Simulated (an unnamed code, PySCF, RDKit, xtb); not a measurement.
# Solving CH2MgSi, step by step, part 2 of 2

Given the formula CH2MgSi and nothing else, which arrangement of the atoms is the most stable in the gas at 400 K, and what are its properties?

xtb, the unnamed code and PySCF; isolated molecules.

### 11 c031a at CCSD(T)/def2-TZVPP

Contents of input.yaml:

```yaml
crystal:
  periodic: [false, false, false]
  atoms:
    - {symbol: C, position_ang: [-0.586448, -0.656989, 1.534988]}
    - {symbol: Mg, position_ang: [0.609366, -0.390880, -0.221375]}
    - {symbol: Si, position_ang: [-1.824673, -1.340220, 0.676386]}
    - {symbol: H, position_ang: [1.829256, -0.017106, -1.341168]}
    - {symbol: H, position_ang: [0.035331, -0.258411, 2.330511]}
basis:
  gaussian:
    orbitals: def2-TZVPP
correlation:
  method: ccsd_t
  frozen_orbitals: {C: 1, H: 0, Mg: 1, Si: 5}
```

On the command line:

```bash
$ dft run input.yaml --threads 2 --pin off --max-ram 4350MiB --events-out events.jsonl --progress --plain --runs-dir runs
```

What it wrote, shortened:

```text
Warning: RAYON_NUM_THREADS=2 ignored (pool sized by the plan → 2); use --threads N
Functional definition: HF
  name "HF"
[...]
864 factors; integrals over basis functions are off by at most 1.1e-3 eV
[...]
mean field -14354.21209575 eV, -527.5075648845 hartree, gradient 2.8e-6 eV, S^2 0.000000; 0 other end points of the search recorded, 0 dependent functions left out
7 core orbitals not correlated: weight in the atoms' cores, before any rotation towards them, 1.000 or more for the frozen orbitals, at most 0.000 for the correlated occupied ones
reference -14354.21209575 eV, -527.5075648845 hartree; 10, 10 occupied and 116, 116 virtual orbitals, 864 factors
second order -12.90176928 eV of doubles, -0.00000000 eV of singles
cycle   1  -13.15423942 eV  change   -2.5e-1 eV  update   9.8e-2
[...]
cycle  11  -13.60108880 eV  change   -7.0e-6 eV  update   9.2e-6
perturbative correction -0.57572536 eV, -0.0211575169 hartree
Total energy: -14368.38890991 eV, -528.0285531955 hartree
```

Run time: 10 s. Hardware: 2 threads of Arm Neoverse V1, shared host; peak memory 0.7 GiB.

For c509 the log finds that unrestricted Hartree-Fock orbitals lie lower, a sign to watch the closed-shell reference there.

### 12 Free energies and the winner

Energies in kcal/mol from c031a; G adds the thermal terms to the CCSD(T)/def2-TZVPP energy. The columns left of the relaxed level are at the tight-binding geometries.

```
label             SMILES     spin  HF/STO-3G  r2SCAN-D4/def2-SVP  PBE0-D4/def2-TZVP  HF/def2-TZVPP  MP2/def2-TZVPP  CCSD(T)/def2-TZVPP     G  share at equilibrium     T1
c031a  [CH]1[MgH][Si]1 ‡  singlet        0.0                 0.0                0.0            0.0             0.0                 0.0   0.0               100.0 %  0.014
 c509    [CH2][Si][Mg] ‡  singlet       12.5                -4.7               -0.3            6.1             8.9                 4.3   6.7               < 0.1 %  0.017
c491b    [CH2]1[Mg][Si]1  triplet        7.3                 2.6                8.9           -1.8            18.8                16.8  18.5               < 0.1 %  0.021
```

‡ marks the bonded skeleton alone, with all bonds drawn single: no Lewis structure was assigned that passes a check against the bond lengths.

Lowest found: c031a, `[CH]1[MgH][Si]1` ‡, a singlet of point group Cs. Bond lengths: C1–Mg2 2.141 Å, C1–Si3 1.654 Å, Mg2–H4 1.698 Å, C1–H5 1.086 Å. Angles: Mg2–C1–Si3 92.5°, C1–Mg2–H4 165.9°, Mg2–C1–H5 103.6°, Si3–C1–H5 163.9°.

```xyz
5

C    -0.5864   -0.6570    1.5350
Mg    0.6094   -0.3909   -0.2214
Si   -1.8247   -1.3402    0.6764
H     1.8293   -0.0171   -1.3412
H     0.0353   -0.2584    2.3305
```

‡ marks the bonded skeleton alone, with all bonds drawn single: no Lewis structure was assigned that passes a check against the bond lengths.

### 13 Density, orbitals and dipole (PBE0/def2-TZVPD)

Edit input.yaml of step 11 so:

```diff
@@ -10,5 +10,5 @@
   gaussian:
-    orbitals: def2-TZVPP
-correlation:
-  method: ccsd_t
-  frozen_orbitals: {C: 1, H: 0, Mg: 1, Si: 5}
+    orbitals: def2-TZVPD
+hamiltonian:
+  xc: pbe0
+output: {forces: true, orbitals: {seedname: orbitals}}
```

On the command line:

```bash
$ dft run input.yaml --threads 2 --pin off --max-ram 4350MiB --events-out events.jsonl --progress --plain --runs-dir runs
```

What it wrote, shortened:

```text
Warning: RAYON_NUM_THREADS=2 ignored (pool sized by the plan → 2); use --threads N
Functional definition: PBE0
  name "PBE0"
[...]
880 factors; their error is unknown
[...]
mean field -14382.25319473 eV, -528.5380562650 hartree, gradient 2.0e-5 eV, S^2 0.000000; 0 other end points of the search recorded, 0 dependent functions left out
[...]
reference -14382.25323325 eV, -528.5380576805 hartree; 17, 17 occupied and 116, 116 virtual orbitals, 880 factors
Total energy: -14382.25323325 eV, -528.5380576805 hartree
Atom 0 at    -0.586448    -0.656989     1.534988 Å, force    -0.012966    -0.005210     0.003693 eV/Å
Atom 1 at     0.609366    -0.390880    -0.221375 Å, force    -0.004039    -0.001336     0.003117 eV/Å
Atom 2 at    -1.824673    -1.340220     0.676386 Å, force    -0.002926    -0.001142     0.001090 eV/Å
Atom 3 at     1.829256    -0.017106    -1.341168 Å, force     0.012479     0.004059    -0.009934 eV/Å
Atom 4 at     0.035331    -0.258411     2.330511 Å, force     0.007452     0.003629     0.002034 eV/Å
Dipole moment:     0.019202     0.021834     0.087076 e Å
```

Run time: 2 s. Hardware: 2 threads of Arm Neoverse V1, shared host.

### 14 Frequencies after a tight-binding relaxation (GFN2-xTB)

Contents of start.xyz:

```xyz
5
c031a
C     -0.586448    -0.656989     1.534988
Mg     0.609366    -0.390880    -0.221375
Si    -1.824673    -1.340220     0.676386
H      1.829256    -0.017106    -1.341168
H      0.035331    -0.258411     2.330511
```

On the command line:

```bash
$ xtb start.xyz --gfn 2 --ohess tight
```

What it wrote, shortened:

```text
* xtb version 6.7.1
[...]
          :  # basis functions                  26          :
[...]
          :  # electrons                        12          :
[...]
          :  Hamiltonian                  GFN2-xTB          :
[...]
          :  net charge                          0          :
          :  unpaired electrons                  0          :
[...]
   *** convergence criteria satisfied after 20 iterations ***
[...]
   *** GEOMETRY OPTIMIZATION CONVERGED AFTER 17 ITERATIONS ***
[...]
   *** convergence criteria satisfied after 3 iterations ***
[...]
         ::                     SUMMARY                     ::
         :::::::::::::::::::::::::::::::::::::::::::::::::::::
         :: total energy              -5.318167915699 Eh    ::
         :: gradient norm              0.000122686356 Eh/a0 ::
         :: HOMO-LUMO gap              2.259731809894 eV    ::
         ::.................................................::
         :: SCC energy                -5.382544230323 Eh    ::
         :: -> isotropic ES            0.038209769074 Eh    ::
         :: -> anisotropic ES          0.009445719529 Eh    ::
         :: -> anisotropic XC         -0.013002078014 Eh    ::
         :: -> dispersion             -0.003103223040 Eh    ::
         :: repulsion energy           0.064376314624 Eh    ::
         :: add. restraining           0.000000000000 Eh    ::
         :: total charge              -0.000000000000 e     ::
         :::::::::::::::::::::::::::::::::::::::::::::::::::::
[...]
         6        2.0000           -0.2896371              -7.8814 (HOMO)
         7                         -0.2065932              -5.6217 (LUMO)
[...]
     #   Z          covCN         q      C6AA      α(0)
     1   6          2.610    -0.345    37.849    10.061
     2  12          2.488     0.380   107.325    24.153
     3  14          1.737     0.239   192.266    29.471
     4   1          0.840    -0.303    23.318     7.570
     5   1          0.926     0.029     2.594     2.519
[...]
          | TOTAL ENERGY               -5.318167915647 Eh   |
          | TOTAL ENTHALPY             -5.295052802189 Eh   |
          | TOTAL FREE ENERGY          -5.329510415198 Eh   |
          | GRADIENT NORM               0.000122423639 Eh/α |
[...]
```

### 15 Electronic excitations (TD-B3LYP/def2-SVPD)

An in-house driver calls PySCF's response routines at TD-B3LYP/def2-SVPD; it has no typed input.

What it wrote:

```text
coarse grid: 5576 points
cycle   1  E = -528.4722602008  dE =  1.640e-01  |g| = 6.117e-01  |ddm| = 2.694e+00
cycle   2  E = -527.8523794356  dE =  6.199e-01  |g| = 1.338e+00  |ddm| = 2.038e+00
cycle   3  E = -528.5717712245  dE = -7.194e-01  |g| = 1.866e-01  |ddm| = 1.611e+00
cycle   4  E = -528.5862214332  dE = -1.445e-02  |g| = 6.008e-02  |ddm| = 4.347e-01
cycle   5  E = -528.5876495955  dE = -1.428e-03  |g| = 1.061e-02  |ddm| = 1.227e-01
cycle   6  E = -528.5877053061  dE = -5.571e-05  |g| = 2.324e-03  |ddm| = 2.475e-02
cycle   7  E = -528.5877080454  dE = -2.739e-06  |g| = 5.384e-04  |ddm| = 4.921e-03
final grid: 45408 points
cycle   8  E = -528.6497086588  dE = -5.764e-06  |g| = 1.269e-03  |ddm| = 2.350e-02
cycle   9  E = -528.6497081374  dE =  5.214e-07  |g| = 1.863e-03  |ddm| = 4.289e-03
cycle  10  E = -528.6497090124  dE = -8.751e-07  |g| = 6.970e-04  |ddm| = 2.511e-03
cycle  11  E = -528.6497091931  dE = -1.807e-07  |g| = 4.752e-05  |ddm| = 7.851e-04
cycle  12  E = -528.6497091939  dE = -7.383e-10  |g| = 1.543e-05  |ddm| = 1.226e-04
converged SCF energy = -528.6497091939

Static polarisability (au): isotropic 73.197, principal 60.092 69.285 90.214

Singlet excitations
state   eV       nm        f      main configurations
  1   3.1192    397.5   0.00007   H->L 0.99
  2   3.9468    314.1   0.00272   H-1->L 0.84, H->L+1 0.15
  3   4.7652    260.2   0.01880   H-2->L 0.41, H->L+1 0.32, H-3->L 0.14
  4   4.9238    251.8   0.00662   H-1->L+1 0.63, H->L+2 0.33
  5   4.9544    250.3   0.05327   H->L+2 0.65, H-1->L+1 0.31
  6   5.0215    246.9   0.01641   H-2->L 0.51, H-3->L 0.27, H->L+1 0.16
  7   5.2740    235.1   0.01227   H->L+3 0.79, H-1->L+2 0.14
  8   5.5547    223.2   0.00043   H->L+4 0.89, H-1->L+3 0.08

Triplet excitations (Tamm-Dancoff, eV): 2.7799 3.1328 3.4318
```

The roots found:

```
excited state  energy (eV)  strength
            1        3.119    0.0001
            2        3.947    0.0027
            3        4.765    0.0188
            4        4.924    0.0066
            5        4.954    0.0533
            6        5.021    0.0164
            7        5.274    0.0123
            8        5.555    0.0004
```

### 16 NMR shieldings (GIAO PBE0/pcSseg-1)

An in-house driver calls PySCF's response routines at GIAO PBE0/pcSseg-1; it has no typed input.

What it wrote:

```text
coarse grid: 5576 points
cycle   1  E = -528.3715345071  dE =  1.577e-01  |g| = 5.571e-01  |ddm| = 2.315e+00
cycle   2  E = -527.9695813136  dE =  4.020e-01  |g| = 1.142e+00  |ddm| = 1.456e+00
cycle   3  E = -528.4532810268  dE = -4.837e-01  |g| = 1.617e-01  |ddm| = 1.248e+00
cycle   4  E = -528.4634979699  dE = -1.022e-02  |g| = 3.840e-02  |ddm| = 2.715e-01
cycle   5  E = -528.4639371574  dE = -4.392e-04  |g| = 6.742e-03  |ddm| = 5.824e-02
cycle   6  E = -528.4639541767  dE = -1.702e-05  |g| = 1.037e-03  |ddm| = 9.373e-03
cycle   7  E = -528.4639546141  dE = -4.374e-07  |g| = 2.125e-04  |ddm| = 2.058e-03
final grid: 45408 points
cycle   8  E = -528.4831659223  dE = -4.977e-06  |g| = 3.972e-03  |ddm| = 9.021e-03
cycle   9  E = -528.4831536920  dE =  1.223e-05  |g| = 7.230e-03  |ddm| = 7.918e-03
cycle  10  E = -528.4831687432  dE = -1.505e-05  |g| = 1.488e-03  |ddm| = 6.759e-03
cycle  11  E = -528.4831694261  dE = -6.829e-07  |g| = 1.170e-04  |ddm| = 1.658e-03
cycle  12  E = -528.4831694309  dE = -4.852e-09  |g| = 2.474e-05  |ddm| = 1.967e-04
cycle  13  E = -528.4831694311  dE = -1.851e-10  |g| = 6.034e-06  |ddm| = 3.209e-05
converged SCF energy = -528.4831694311

GIAO shielding tensors (ppm)
atom      isotropic    diamagn.    paramagn.     s11        s22        s33       span
  0 C       36.302     266.883    -230.581    -85.916    -68.755    263.576    349.492
  1 Mg     414.877     713.983    -299.105    227.894    318.517    698.220    470.326
  2 Si     258.663     881.140    -622.478   -102.267     71.027    807.228    909.495
  3 H       26.328      27.792      -1.465     23.281     23.630     32.073      8.792
  4 H       29.350      31.938      -2.589     22.453     22.813     42.782     20.329
```

Isotropic shieldings (absolute, not shifts):

```
atoms  shielding (ppm)
   C1             36.3
  Mg2            414.9
  Si3            258.7
   H4            26.33
   H5            29.35
```

### 17 The cation at the same geometry (PBE0/def2-TZVPD)

Edit input.yaml of step 13 so:

```diff
@@ -11,4 +11,7 @@
     orbitals: def2-TZVPD
+total_charge: 1
+magnetization:
+  spin_polarized: true
+  initial_magnetization: 1
 hamiltonian:
   xc: pbe0
-output: {forces: true, orbitals: {seedname: orbitals}}
```

On the command line:

```bash
$ dft run input.yaml --threads 2 --pin off --max-ram 4350MiB --events-out events.jsonl --progress --plain --runs-dir runs
```

What it wrote:

```text
Warning: RAYON_NUM_THREADS=2 ignored (pool sized by the plan → 2); use --threads N
Functional definition: PBE0
  name "PBE0"
  parameter a = 0.25
  parameter kappa = 0.804
  parameter beta = 0.06672455060314922
  exchange = (1 - a)*pbe_x(kappa = kappa, mu = beta*pi^2/3) + a*exact_x
  correlation = pbe_c(beta = beta)
880 factors; their error is unknown
mean field evaluation 1: about -14346.4474 eV, gradient 7.0e1 eV
mean field evaluation 2: about -14235.3363 eV, gradient 1.0e2 eV
mean field evaluation 4: about -14371.5527 eV, gradient 1.3e1 eV
mean field evaluation 8: about -14373.0138 eV, gradient 1.4e0 eV
mean field evaluation 16: about -14373.0817 eV, gradient 9.3e-3 eV
mean field evaluation 32: about -14373.4513 eV, gradient 1.4e-2 eV
mean field evaluation 64: about -14373.3803 eV, gradient 1.3e0 eV
mean field -14373.45132662 eV, -528.2145935779 hartree, gradient 9.3e-6 eV, S^2 0.754979; 5 other end points of the search recorded, 0 dependent functions left out
reference -14373.45136653 eV, -528.2145950449 hartree; 17, 16 occupied and 116, 117 virtual orbitals, 880 factors
Total energy: -14373.45136653 eV, -528.2145950449 hartree
```

Run time: 13 s. Hardware: 2 threads of Arm Neoverse V1, shared host.

Difference from the parent: 8.80 eV.

### 18 The anion at the same geometry (PBE0/def2-TZVPD)

Edit input.yaml of step 17 so:

```diff
@@ -9,9 +9,6 @@
 basis:
-  gaussian:
-    orbitals: def2-TZVPD
-total_charge: 1
-magnetization:
-  spin_polarized: true
-  initial_magnetization: 1
-hamiltonian:
-  xc: pbe0
+  gaussian: {orbitals: def2-TZVPD}
+total_charge: -1
+magnetization: {spin_polarized: true, initial_magnetization: 1}
+hamiltonian: {xc: {name: PBE0}}
+scf: {lower_state_search: off}
```

On the command line:

```bash
$ dft run input.yaml --threads 2 --pin off --max-ram 4350MiB --events-out events.jsonl --progress --plain --runs-dir runs
```

What it wrote, shortened:

```text
Warning: RAYON_NUM_THREADS=2 ignored (pool sized by the plan → 2); use --threads N
Functional definition: PBE0
  name "PBE0"
[...]
880 factors; their error is unknown
[...]
mean field -14382.71459233 eV, -528.5550123140 hartree, gradient 5.0e-6 eV, S^2 0.756278; 0 other end points of the search recorded, 0 dependent functions left out
reference -14382.71463566 eV, -528.5550139065 hartree; 18, 17 occupied and 115, 116 virtual orbitals, 880 factors
Total energy: -14382.71463566 eV, -528.5550139065 hartree
Checks for a lower state left out: stability, starts, cluster_reference, orbital_swaps, neighbouring_geometries, increment
```

Run time: 2.3 s. Hardware: 2 threads of Arm Neoverse V1, shared host.

Parent less the species with the added electron: 0.46 eV.

### 19 The triplet at the same geometry (PBE0/def2-TZVPD)

Edit input.yaml of step 18 so:

```diff
@@ -10,5 +10,3 @@
   gaussian: {orbitals: def2-TZVPD}
-total_charge: -1
-magnetization: {spin_polarized: true, initial_magnetization: 1}
 hamiltonian: {xc: {name: PBE0}}
-scf: {lower_state_search: off}
+magnetization: {spin_polarized: true, initial_magnetization: 2}
```

On the command line:

```bash
$ dft run input.yaml --threads 2 --pin off --max-ram 4350MiB --events-out events.jsonl --progress --plain --runs-dir runs
```

What it wrote:

```text
Warning: RAYON_NUM_THREADS=2 ignored (pool sized by the plan → 2); use --threads N
Functional definition: PBE0
  name "PBE0"
  parameter a = 0.25
  parameter kappa = 0.804
  parameter beta = 0.06672455060314922
  exchange = (1 - a)*pbe_x(kappa = kappa, mu = beta*pi^2/3) + a*exact_x
  correlation = pbe_c(beta = beta)
880 factors; their error is unknown
mean field evaluation 1: about -14365.0832 eV, gradient 5.0e1 eV
mean field evaluation 2: about -14306.0901 eV, gradient 8.4e1 eV
mean field evaluation 4: about -14378.6987 eV, gradient 5.9e0 eV
mean field evaluation 8: about -14379.1245 eV, gradient 4.1e-1 eV
mean field evaluation 16: about -14379.1824 eV, gradient 1.7e-2 eV
mean field evaluation 32: about -14379.5353 eV, gradient 3.0e-2 eV
mean field -14379.53557741 eV, -528.4381856704 hartree, gradient 2.8e-6 eV, S^2 2.011576; 6 other end points of the search recorded, 0 dependent functions left out
reference -14379.53561708 eV, -528.4381871284 hartree; 18, 16 occupied and 115, 117 virtual orbitals, 880 factors
Total energy: -14379.53561708 eV, -528.4381871284 hartree
```

Wall time 12 s (2 threads of Arm Neoverse V1, shared host).

It lies 2.72 eV above the singlet.

### 20 Stability of the closed-shell solution (PBE0/def2-SVP)

Contents of input.py:

```python
from pyscf import gto, dft

mol = gto.M(
    atom='''
C     -0.586448    -0.656989     1.534988
Mg     0.609366    -0.390880    -0.221375
Si    -1.824673    -1.340220     0.676386
H      1.829256    -0.017106    -1.341168
H      0.035331    -0.258411     2.330511
''',
    verbose=3,
    spin=0,
    basis='def2-svp',
    max_memory=3100,
)

mf = dft.RKS(mol)
mf.xc = 'pbe0'
mf = mf.density_fit(auxbasis='def2-universal-jkfit')
mf.max_cycle = 100
mf.grids.level = 3
mf.kernel()
if not mf.converged:
    mf = mf.newton().run(mf.mo_coeff, mf.mo_occ)

e_final = mf.e_tot
print('E = %.10f Eh' % e_final)
mo_i, mo_e, stable_i, stable_e = mf.stability(internal=True, external=True, return_status=True)
print('stable: internal', stable_i, 'external', stable_e)
```

On the command line:

```bash
$ OMP_NUM_THREADS=2 python input.py
```

What it wrote:

```text
converged SCF energy = -528.321756224387
E = -528.3217562244 Eh
<class 'pyscf.df.df_jk.DFRKS'> wavefunction is stable in the internal stability analysis
<class 'pyscf.df.df_jk.DFRKS'> wavefunction is stable in the real -> complex stability analysis
<class 'pyscf.df.df_jk.DFRKS'> wavefunction is stable in the RHF/RKS -> UHF/UKS stability analysis
stable: internal True external True
```

### 21 Results

This closing draws on all 2 parts.

| quantity | value |
| --- | --- |
| lowest structure found | [CH]1[MgH][Si]1 ‡, singlet, Cs |
| next finalist | [CH2][Si][Mg] ‡, singlet, 6.7 kcal/mol higher in G |
| share at equilibrium, among the finalists | 100.0 % |
| funnel | 29 starts, 11 minima at GFN2-xTB, 11 screening runs, 1 rescued, 6 relaxed, 3 ranked |
| harmonic wavenumbers, lowest and highest (PBE0-D4/def2-TZVP) | 180 and 3214 cm⁻¹ |
| rotational constants, same geometry | 0.8143, 0.1535, 0.1292 cm⁻¹ |
| dipole moment (PBE0/def2-TZVPD) | 0.44 D |
| HOMO energy (PBE0/def2-TZVPD) | -6.86 eV |
| LUMO energy (PBE0/def2-TZVPD) | -2.04 eV |
| HOMO–LUMO gap (PBE0/def2-TZVPD) | 4.82 eV |
| lowest excitation (TD-B3LYP/def2-SVPD) | 3.12 eV (f = 0.000) |
| strongest of the states computed, same level | 4.95 eV (f = 0.053) |
| lowest triplet excitation, same level, Tamm-Dancoff | 2.78 eV |
| vertical ionisation energy | 8.80 eV |
| vertical electron affinity | 0.46 eV |
| vertical triplet less singlet | +2.72 eV |

In words: The lowest structure found is `[CH]1[MgH][Si]1` ‡. Among the finalists first place is clear (6.7 kcal/mol); structures outside the list aren't covered. HF/STO-3G and MP2/def2-TZVPP already put its bonding pattern lowest among the structures in one piece; r2SCAN-D4/def2-SVP and PBE0-D4/def2-TZVP favour the singlet [CH2][Si][Mg] ‡; HF/def2-TZVPP favours the triplet [CH2]1[Mg][Si]1. Lowest found is not proven lowest: the search is finite, and each finalist counts with one conformer. Bonds to the alkali or alkaline-earth atom are largely ionic, and its place along soft bends is ill-defined.

‡ marks the bonded skeleton alone, with all bonds drawn single: no Lewis structure was assigned that passes a check against the bond lengths.
